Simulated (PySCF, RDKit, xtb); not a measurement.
**Which structure has the formula SiSO?**

Only the formula SiSO is given. Aim: find the structure of lowest free energy at 298.15 K, then its properties.

Plan: many cheap relaxations first (GFN2-xTB), then density-functional screening, relaxation at PBE0-D4/def2-SVP, vibrations (at GFN2-xTB) and a final energy. The numbers are computed, not measured.

1 further run of the same task is left out (set aside as unsound or not needed).

### 1 Candidates

All bonding patterns within simple valence rules are listed by program: one Lewis structure each, at most two rings and one unusual centre or charged pair. O–O, O–halogen and N–halogen bonds and N–N–N chains are not drawn. That gives 3 candidates.

| label | SMILES | spin |
| --- | --- | --- |
| c004 | O=S=[Si] | singlet |
| c438 | O=S=[Si] | triplet |
| c706 | O=[Si]=S | singlet |

Candidates are built by distance geometry, with a force field where one applies, in up to four conformers (letters a to d). 2 starts with atoms placed at random are added, to find patterns that the rules miss.

### 2 Cheap relaxation of all starts

All 6 starts are relaxed the same way. One of them, c438b (enumerated, embedded by distance geometry and MMFF94), in full:

start.xyz

```xyz
3
c438b
O      1.000486     0.748736     0.045556
S     -0.271662     1.043584     0.708451
Si    -0.532163     3.086324    -0.377107
```

Command:

```console
$ xtb start.xyz --gfn 2 --opt --uhf 2
```

Output, cut to the lines that bear on the results:

```text
* xtb version 6.7.1
[...]
          :  # basis functions                  24          :
[...]
          :  # electrons                        16          :
[...]
          :  Hamiltonian                  GFN2-xTB          :
[...]
          :  net charge                          0          :
          :  unpaired electrons                  2          :
[...]
   *** convergence criteria satisfied after 13 iterations ***
[...]
   *** GEOMETRY OPTIMIZATION CONVERGED AFTER 7 ITERATIONS ***
[...]
   *** convergence criteria satisfied after 3 iterations ***
[...]
         ::                     SUMMARY                     ::
         :::::::::::::::::::::::::::::::::::::::::::::::::::::
         :: total energy              -8.914307510452 Eh    ::
         :: gradient norm              0.000020812878 Eh/a0 ::
         :: HOMO-LUMO gap              0.465814402072 eV    ::
         ::.................................................::
         :: SCC energy                -8.929914059602 Eh    ::
         :: -> isotropic ES            0.028190781487 Eh    ::
         :: -> anisotropic ES         -0.006448776801 Eh    ::
         :: -> anisotropic XC         -0.003952449097 Eh    ::
         :: -> dispersion             -0.001957170009 Eh    ::
         :: repulsion energy           0.015606549150 Eh    ::
         :: add. restraining           0.000000000000 Eh    ::
         :: total charge               0.000000000000 e     ::
         :::::::::::::::::::::::::::::::::::::::::::::::::::::
[...]
         9        0.9999           -0.2938678              -7.9966 (HOMO)
        10        0.0001           -0.2767495              -7.5307 (LUMO)
[...]
     #   Z          covCN         q      C6AA      α(0)
     1   8 O        0.860    -0.421    22.108     6.304
     2  16 S        1.702     0.049   138.999    19.846
     3  14 Si       0.843     0.372   225.021    32.599
[...]
     #   Z sym  total        # sym  WBO       # sym  WBO       # sym  WBO
 ---------------------------------------------------------------------------
     1   8 O    1.913 --     2 S    1.823
     2  16 S    2.748 --     1 O    1.823     3 Si   0.925
     3  14 Si   1.015 --     2 S    0.925
 ---------------------------------------------------------------------------
[...]
molecular dipole:
                 x           y           z       tot (Debye)
 q only:       -1.256       1.752      -0.246
   full:       -0.911       1.178      -0.121       3.799
molecular quadrupole (traceless):
[...]
          | TOTAL ENERGY               -8.914307510452 Eh   |
          | GRADIENT NORM               0.000020812878 Eh/α |
          | HOMO-LUMO GAP               0.465814402072 eV   |
           -------------------------------------------------
[...]
```

### 3 Distinct minima at GFN2-xTB

6 of the 6 relaxations converged; the search merged 2 into others by its test of bonds and energy. 4 distinct structures remain:

| label | start | SMILES after | spin | energy (kcal/mol) | note |
| --- | --- | --- | --- | --- | --- |
| c706a | drawn | O=[Si]=S | singlet | 0.0 |  |
| c004a | drawn and random | [O]1[Si][S]1 ‡ | singlet | 63.9 | bonds changed |
| c081 | random | [Si][O][S] ‡ | singlet | 64.0 |  |
| c438b | drawn | [O][S][Si] ‡ | triplet | 128.2 |  |

‡ marks the bonded skeleton alone, with all bonds drawn single: no Lewis structure was assigned that passes a check against the bond lengths.

GFN2-xTB has no spin polarisation, so it can't rank spin states and is rough for open shells.

### 4 Screening with a density functional

A choice of the minima (the low ones first, few conformers of a pattern, up to a cap) and the lowest that fell apart get a single point at r2SCAN-D4/def2-SVP on the tight-binding geometry, and one at HF/STO-3G for comparison. Some singlets are also tried as triplets at the same geometry (label ending in t). The first, c706a:

calc.py

```python
from pyscf import gto, dft

mol = gto.M(
    atom=[
    ('O', (0.434521, 0.094967, 0.444210)),
    ('S', (-0.525907, 3.308949, -0.411454)),
    ('Si', (0.019315, 1.484353, 0.074280)),
],
    max_memory=3720,
    verbose=3,
    basis='def2-svp',
    charge=0,
)

ks = dft.RKS(mol)
ks.xc = 'r2scan'
ks = ks.density_fit(auxbasis='def2-universal-jkfit')
ks.conv_tol = 1e-09
ks.grids.level = 3
ks.max_cycle = 100
ks.disp = 'd4'
ks.kernel()
if not ks.converged:
    ks = ks.newton().run(ks.mo_coeff, ks.mo_occ)

e_tot = ks.e_tot
print('E = %.10f Eh' % e_tot)
```

Command:

```console
$ OMP_NUM_THREADS=2 python calc.py
```

Output:

```text
converged SCF energy = -762.56463028051
E = -762.5646302805 Eh
```

Wall time 3.6 s (2 threads of Intel Xeon Platinum 8259CL at 2.50GHz (Skylake/Cascade Lake), shared host); peak memory 0.24 GiB.

Relative energies in kcal/mol, each column from its lowest structure that stays in one piece:

| label | SMILES | spin | GFN2-xTB | HF/STO-3G | r2SCAN-D4/def2-SVP |
| --- | --- | --- | --- | --- | --- |
| c706a | O=[Si]=S | singlet | 0.0 | 25.0 | 0.0 |
| c004a | [O]1[Si][S]1 ‡ | singlet | 63.9 | 0.0 | 35.7 |
| c081 | [Si][O][S] ‡ | singlet | 64.0 | 36.1 | 56.1 |
| c706at | O=[Si]=S | triplet | – | – | 81.7 |
| c004at | [O]1[Si][S]1 ‡ | triplet | – | – | 91.4 |
| c438b | [O][S][Si] ‡ | triplet | 128.2 | 49.6 | 92.3 |
| c081t | [Si][O][S] ‡ | triplet | – | – | 93.5 |

‡ marks the bonded skeleton alone, with all bonds drawn single: no Lewis structure was assigned that passes a check against the bond lengths.

### 5 Relaxing the best candidates

3 candidates are relaxed at PBE0-D4/def2-SVP (chosen among the lowest in one piece). The first, c706a:

calc.py

```python
# O=[Si]=S
from pyscf import gto, dft
from pyscf.geomopt.geometric_solver import kernel as optimise

system = gto.M(
    atom='''
O    0.434521   0.094967   0.444210
S   -0.525907   3.308949  -0.411454
Si   0.019315   1.484353   0.074280
''',
    verbose=3,
    basis='def2-svp',
    charge=0,
    max_memory=3720,
)

calc0 = dft.RKS(system)
calc0.xc = 'pbe0'
calc0 = calc0.density_fit(auxbasis='def2-universal-jkfit')
calc0.max_cycle = 100
calc0.disp = 'd4'
calc0.conv_tol = 1e-09
calc0.grids.level = 3
converged, mol_eq = optimise(calc0, maxsteps=120, convergence_set='GAU')
print('converged:', converged)
print(mol_eq.tostring())

calc0.reset(mol_eq)
system = mol_eq
calc0.kernel()
if not calc0.converged:
    calc0 = calc0.newton().run(calc0.mo_coeff, calc0.mo_occ)
etot = calc0.e_tot
print(f'total energy: {etot:.8f} hartree')
```

Command:

```console
$ OMP_NUM_THREADS=2 python calc.py
```

Output:

```text
#|     Arguments passed to driver run_optimizer():      |#
convergence_set           GAU
maxiter                   120
----------------------------------------------------------
Custom engine selected.
Bonds will be generated from interatomic distances less than 1.20 times sum of covalent radii
9 internal coordinates being used (instead of 9 Cartesians)
Internal coordinate system (atoms numbered from 1):
Distance 1-3
Distance 2-3
LinearAngleX 1-3-2
LinearAngleY 1-3-2
Translation-X 1-3
Translation-Y 1-3
Translation-Z 1-3
Rotation-A 1-3
Rotation-B 1-3
Rotation-C 1-3
> ===== Optimization Info: ====
> Job type: Energy minimization
> Maximum number of optimization cycles: 120
> Initial / maximum trust radius (Angstrom): 0.100 / 0.300
> Convergence Criteria:
> Will converge when all 5 criteria are reached:
>  |Delta-E| < 1.00e-06
>  RMS-Grad  < 3.00e-04
>  Max-Grad  < 4.50e-04
>  RMS-Disp  < 1.20e-03
>  Max-Disp  < 1.80e-03
> === End Optimization Info ===

Geometry optimization cycle 1
Cartesian coordinates (Angstrom)
 Atom        New coordinates             dX        dY        dZ
   O   0.434521   0.094967   0.444210    0.000000  0.000000 -0.000000
   S  -0.525907   3.308949  -0.411454    0.000000  0.000000  0.000000
  Si   0.019315   1.484353   0.074280    0.000000  0.000000  0.000000

WARN: Mole.unit (angstrom) is changed to Bohr

converged SCF energy = -762.30824015065
--------------- DFRKS_Scanner gradients ---------------
         x                y                z
0 O    -0.0080772561     0.0270068038    -0.0072313290
1 S    -0.0070910989     0.0237184130    -0.0063294239
2 Si     0.0151723305    -0.0507838618     0.0135207588
----------------------------------------------
cycle 1: E = -762.308240151  dE = -762.308  norm(grad) = 0.0670211
Step    0 : Gradient = 3.869e-02/5.470e-02 (rms/max) Energy = -762.3082401506
Hessian Eigenvalues: 5.00000e-02 5.00000e-02 5.00000e-02 ... 2.50000e-01 3.88932e-01 7.78333e-01

Geometry optimization cycle 2
Cartesian coordinates (Angstrom)
 Atom        New coordinates             dX        dY        dZ
   O   0.434939   0.094210   0.445421    0.000418 -0.000757  0.001211
   S  -0.521364   3.294065  -0.407284    0.004543 -0.014884  0.004170
  Si   0.014227   1.501856   0.070169   -0.005088  0.017503 -0.004111
converged SCF energy = -762.309916058345
--------------- DFRKS_Scanner gradients ---------------
         x                y                z
0 O    -0.0012886828     0.0042912161    -0.0011807164
1 S    -0.0016295491     0.0054520334    -0.0014652523
2 Si     0.0029254471    -0.0098021303     0.0026037880
----------------------------------------------
cycle 2: E = -762.309916058  dE = -0.00167591  norm(grad) = 0.0129389
Step    1 : Displace = 1.425e-02/1.819e-02 (rms/max) Trust = 1.000e-01 (=) Grad = 7.470e-03/1.056e-02 (rms/max) E (change) = -762.3099160583 (-1.676e-03) Quality = 1.210
Hessian Eigenvalues: 4.99947e-02 5.00000e-02 5.00000e-02 ... 2.50000e-01 3.22108e-01 7.49452e-01

Geometry optimization cycle 3
Cartesian coordinates (Angstrom)
 Atom        New coordinates             dX        dY        dZ
   O   0.434727   0.095794   0.446270   -0.000212  0.001585  0.000849
   S  -0.520049   3.289677  -0.405831    0.001315 -0.004388  0.001453
  Si   0.012837   1.507008   0.069549   -0.001390  0.005152 -0.000620
converged SCF energy = -762.309985846063
--------------- DFRKS_Scanner gradients ---------------
         x                y                z
0 O    -0.0000097738     0.0000119993    -0.0000366557
1 S     0.0001433997    -0.0004775294     0.0001169223
2 Si    -0.0001250041     0.0004054398    -0.0001225721
----------------------------------------------
cycle 3: E = -762.309985846  dE = -6.97877e-05  norm(grad) = 0.000677409
Step    2 : Displace = 4.162e-03/5.413e-03 (rms/max) Trust = 1.414e-01 (+) Grad = 3.911e-04/5.121e-04 (rms/max) E (change) = -762.3099858461 (-6.979e-05) Quality = 0.943
Hessian Eigenvalues: 4.98843e-02 5.00000e-02 5.00000e-02 ... 2.50000e-01 3.47526e-01 7.38708e-01

Geometry optimization cycle 4
Cartesian coordinates (Angstrom)
 Atom        New coordinates             dX        dY        dZ
   O   0.434780   0.096279   0.447073    0.000053  0.000484  0.000803
   S  -0.520350   3.290607  -0.405868   -0.000302  0.000929 -0.000038
  Si   0.012830   1.507371   0.070035   -0.000007  0.000364  0.000486
converged SCF energy = -762.309986199051
--------------- DFRKS_Scanner gradients ---------------
         x                y                z
0 O    -0.0000133840     0.0000237042    -0.0000385008
1 S     0.0000109558    -0.0000349463    -0.0000000791
2 Si     0.0000110461    -0.0000492271    -0.0000035039
----------------------------------------------
cycle 4: E = -762.309986199  dE = -3.52988e-07  norm(grad) = 7.82445e-05
Step    3 : Displace = 3.435e-04/4.853e-04 (rms/max) Trust = 2.000e-01 (+) Grad = 4.517e-05/5.057e-05 (rms/max) E (change) = -762.3099861991 (-3.530e-07) Quality = 0.875
Hessian Eigenvalues: 4.98843e-02 5.00000e-02 5.00000e-02 ... 2.50000e-01 3.47526e-01 7.38708e-01
Converged! =D

converged: True
O           0.43477991        0.09627852        0.44707252
S          -0.52035042        3.29060651       -0.40586831
Si          0.01283028        1.50737130        0.07003462
converged SCF energy = -762.309986199352
total energy: -762.30998620 hartree
```

It took 9 s on 2 threads of Intel Xeon Platinum 8259CL at 2.50GHz (Skylake/Cascade Lake), shared host; peak memory 0.45 GiB.

Energy change by step (eV): 0.0000, -0.0456, -0.0475, -0.0475.

After the run. Bond lengths: O1–Si3 1.520 Å, S2–Si3 1.921 Å. Angles: O1–Si3–S2 180.0°.

### 6 After refinement

| label | spin | r2SCAN-D4/def2-SVP (kcal/mol) | PBE0-D4/def2-SVP, relaxed (kcal/mol) | time |
| --- | --- | --- | --- | --- |
| c706a | singlet | 0.0 | 0.0 | 9 s |
| c004a | singlet | 35.7 | 30.7 | 12 s |
| c081 | singlet | 56.1 | 55.7 | 9.3 s |

c706a: Bond lengths: O1–Si3 1.520 Å, S2–Si3 1.921 Å. Angles: O1–Si3–S2 180.0°.

c004a: Bond lengths: O1–S2 1.823 Å, O1–Si3 1.668 Å, S2–Si3 2.120 Å. Angles: O1–S2–Si3 49.4°, S2–O1–Si3 74.6°, O1–Si3–S2 56.0°.

c081: Bond lengths: O1–S2 1.659 Å, O1–Si3 1.575 Å. Angles: S2–O1–Si3 180.0°.

### 7 Are they minima? Harmonic frequencies

The lowest few go on as finalists. In this search the thermal terms come from GFN2-xTB at its own nearest minimum. The first, c706a:

start.xyz

```xyz
3
c706a
O      0.434780     0.096279     0.447073
S     -0.520350     3.290607    -0.405868
Si     0.012830     1.507371     0.070035
```

Command:

```console
$ xtb start.xyz --gfn 2 --ohess tight
```

Output, cut to the lines that bear on the results:

```text
* xtb version 6.7.1
[...]
          :  # basis functions                  24          :
[...]
          :  # electrons                        16          :
[...]
          :  Hamiltonian                  GFN2-xTB          :
[...]
          :  net charge                          0          :
          :  unpaired electrons                  0          :
[...]
   *** convergence criteria satisfied after 14 iterations ***
[...]
   *** GEOMETRY OPTIMIZATION CONVERGED AFTER 5 ITERATIONS ***
[...]
   *** convergence criteria satisfied after 3 iterations ***
[...]
         ::                     SUMMARY                     ::
         :::::::::::::::::::::::::::::::::::::::::::::::::::::
         :: total energy              -9.118560021544 Eh    ::
         :: gradient norm              0.000493607750 Eh/a0 ::
         :: HOMO-LUMO gap              4.666235274729 eV    ::
         ::.................................................::
         :: SCC energy                -9.188193897307 Eh    ::
         :: -> isotropic ES            0.024188702847 Eh    ::
         :: -> anisotropic ES          0.011733066763 Eh    ::
         :: -> anisotropic XC         -0.034133874067 Eh    ::
         :: -> dispersion             -0.001725959625 Eh    ::
         :: repulsion energy           0.069633875763 Eh    ::
         :: add. restraining           0.000000000000 Eh    ::
         :: total charge               0.000000000000 e     ::
         :::::::::::::::::::::::::::::::::::::::::::::::::::::
[...]
         8        2.0000           -0.4090698             -11.1314 (HOMO)
         9                         -0.2375888              -6.4651 (LUMO)
[...]
     #   Z          covCN         q      C6AA      α(0)
     1   8 O        0.771    -0.273    19.335     5.893
     2  16 S        0.883    -0.166   146.068    20.442
     3  14 Si       1.654     0.439   183.452    28.802
[...]
molecular dipole:
                 x           y           z       tot (Debye)
 q only:       -0.043       0.144      -0.039
   full:        0.028      -0.094       0.025       0.258
molecular quadrupole (traceless):
[...]
          | TOTAL ENERGY               -9.118560021544 Eh   |
          | TOTAL ENTHALPY             -9.107949966242 Eh   |
          | TOTAL FREE ENERGY          -9.136082591933 Eh   |
          | GRADIENT NORM               0.000493610751 Eh/α |
[...]
```

### 8 Zero-point energy and free-energy terms

As xtb prints them, at 298.15 K, with its own treatment of low modes:

| label | SMILES | spin | lowest mode (cm⁻¹) | zero-point (kcal/mol) | G − E (kcal/mol) |
| --- | --- | --- | --- | --- | --- |
| c706a | O=[Si]=S | singlet | 266 | 3.9 | -11.0 |
| c004a | [O]1[Si][S]1 ‡ | singlet | 438 | 2.7 | -13.6 |
| c081 | [Si][O][S] ‡ | singlet | 218 | 3.1 | -12.1 |

‡ marks the bonded skeleton alone, with all bonds drawn single: no Lewis structure was assigned that passes a check against the bond lengths.

### 9 Last filter: a higher level

Each finalist gets a single point at CCSD(T)/def2-TZVPP.

c706a, CCSD(T)/def2-TZVPP:

input.py

```python
from pyscf import gto, scf, cc

system = gto.Mole()
system.atom = 'O 0.434780 0.096279 0.447073; S -0.520350 3.290607 -0.405868; Si 0.012830 1.507371 0.070035'
system.basis = 'def2-tzvpp'
system.max_memory = 3720
system.verbose = 3
system.build()

hf = scf.RHF(system)
hf.conv_tol = 1e-09
hf.max_cycle = 100
hf.kernel()
if not hf.converged:
    hf = hf.newton().run(hf.mo_coeff, hf.mo_occ)

mycc = cc.CCSD(hf, frozen=11)
mycc.kernel()
e_t = mycc.ccsd_t()
etot = mycc.e_tot + e_t
print('E(%s) = %.9f' % ('CCSD(T)', etot))
```

Command:

```console
$ OMP_NUM_THREADS=2 python input.py
```

Output:

```text
converged SCF energy = -761.400746438459
E(CCSD) = -761.9186368154569  E_corr = -0.5178903769976206
CCSD(T) correction = -0.0290156035646417
E(CCSD(T)) = -761.947652419
```

Wall time 22 s (2 threads of Intel Xeon Platinum 8259CL at 2.50GHz (Skylake/Cascade Lake), shared host); peak memory 0.86 GiB.

### 10 c004a at CCSD(T)/def2-TZVPP

job.py

```python
from pyscf import gto, scf, cc

system = gto.M(
    atom='O 0.820485 1.325231 -0.222974; S -0.677912 0.892890 0.720930; Si -0.189566 2.645013 -0.367640',
    basis='def2-tzvpp',
    max_memory=3720,
    verbose=3,
    charge=0,
)

mf = scf.RHF(system)
mf.conv_tol = 1e-09
mf.max_cycle = 100
mf.kernel()
if not mf.converged:
    mf = mf.newton().run(mf.mo_coeff, mf.mo_occ)

mycc = cc.CCSD(mf, frozen=11)
mycc.kernel()
e_t = mycc.ccsd_t()
etot = mycc.e_tot + e_t
print('Final energy', etot)
```

Command:

```console
$ OMP_NUM_THREADS=2 python job.py
```

Output:

```text
converged SCF energy = -761.349146395933
E(CCSD) = -761.8693545243375  E_corr = -0.5202081284048488
CCSD(T) correction = -0.0283431852106695
Final energy -761.8976977095482
```

Wall time 22 s (2 threads of Intel Xeon Platinum 8259CL at 2.50GHz (Skylake/Cascade Lake), shared host); peak memory 0.86 GiB.

### 11 Free energies and the winner

Energies in kcal/mol from c706a; G adds the thermal terms to the CCSD(T)/def2-TZVPP energy. The columns left of the relaxed level are at the tight-binding geometries.

| label | SMILES | spin | GFN2-xTB | HF/STO-3G | r2SCAN-D4/def2-SVP | PBE0-D4/def2-SVP | HF/def2-TZVPP | MP2/def2-TZVPP | CCSD(T)/def2-TZVPP | G | share at equilibrium | T1 |
| --- | --- | --- | --- | --- | --- | --- | --- | --- | --- | --- | --- | --- |
| c706a | O=[Si]=S | singlet | 0.0 | 0.0 | 0.0 | 0.0 | 0.0 | 0.0 | 0.0 | 0.0 | 100.0 % | 0.022 |
| c004a | [O]1[Si][S]1 ‡ | singlet | 63.9 | -25.0 | 35.7 | 30.7 | 32.4 | 37.1 | 31.3 | 28.7 | < 0.1 % | 0.021 |
| c081 | [Si][O][S] ‡ | singlet | 64.0 | 11.1 | 56.1 | 55.7 | 63.6 | 70.4 | 60.9 | 59.9 | < 0.1 % | 0.048 |

‡ marks the bonded skeleton alone, with all bonds drawn single: no Lewis structure was assigned that passes a check against the bond lengths.

Lowest found: c706a, `O=[Si]=S`, a singlet. Bond lengths: O1–Si3 1.520 Å, S2–Si3 1.921 Å. Angles: O1–Si3–S2 180.0°.

```xyz
3

O     0.4348    0.0963    0.4471
S    -0.5203    3.2906   -0.4059
Si    0.0128    1.5074    0.0700
```

[end of part 1 of 2]
